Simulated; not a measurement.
Breaking the Li1–H2 bond in LiH (multiplicity 1 held). Energies count from the point at 1.591 Å.


Restricted levels (R-, RO-) in cc, def2 and unpolarised 6-31G sets keep to the state of the molecule at rest. Full CI gives the lowest state of the spin. With two correlated electrons CCSD equals full CI. Levels need not reach the same state.

Correlated levels freeze the cores.

Codes used: unnamed code (Gaussian basis) for Hartree–Fock, density functionals and correlated methods. Each number belongs to the level named beside it.

Energies in eV.

```
R (Å)  R-MP2/cc-pVTZ  R-SCS-MP2/cc-pVTZ  R-CCSD/cc-pVTZ  FCI/cc-pVTZ
-----  -------------  -----------------  --------------  -----------
1.273           0.54               0.54            0.54         0.54
1.432           0.12               0.12            0.12         0.12
1.591           0.00               0.00            0.00         0.00
1.750           0.06               0.06            0.05         0.05
1.909           0.22               0.22            0.20         0.20
2.147           0.55               0.55            0.51         0.51
2.386           0.93               0.93            0.86         0.86
2.784           1.55               1.54            1.41         1.41
3.181           2.09               2.08            1.84         1.84
3.659           2.63               2.60            2.18         2.18
4.295           3.14               3.09            2.37         2.37
5.090           3.48               3.37            2.43         2.43
6.363           3.45               3.21            2.44         2.44
```

Doubts at one or more of the structures used: a restricted determinant that unrestricted orbitals would lower (R-MP2/cc-pVTZ, R-SCS-MP2/cc-pVTZ, R-CCSD/cc-pVTZ); T1 above 0.05 (R-CCSD/cc-pVTZ); other coupled-cluster roots lie near (R-CCSD/cc-pVTZ).

The program is an electronic-structure code.
